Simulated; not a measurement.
A run for the program: FCI/6-31G on H2O (SMILES O), a point of a bond scan (R = 1.925 Å).

Input:
```yaml
crystal:
  periodic: [false, false, false]
  atoms:
    - {symbol: O, position_ang: [-0.00055017, 0.11688585, 0.00000000]}
    - {symbol: H, position_ang: [-1.52506269, -1.05917429, 0.00000000]}
    - {symbol: H, position_ang: [1.53496571, -1.04477109, 0.00000000]}
basis:
  gaussian:
    orbitals: 6-31G
magnetization: {spin_polarized: false}
correlation: {method: fci, electrons: outside_noble_gas}
```

Predict the final total energy.

-75.8780 hartree.
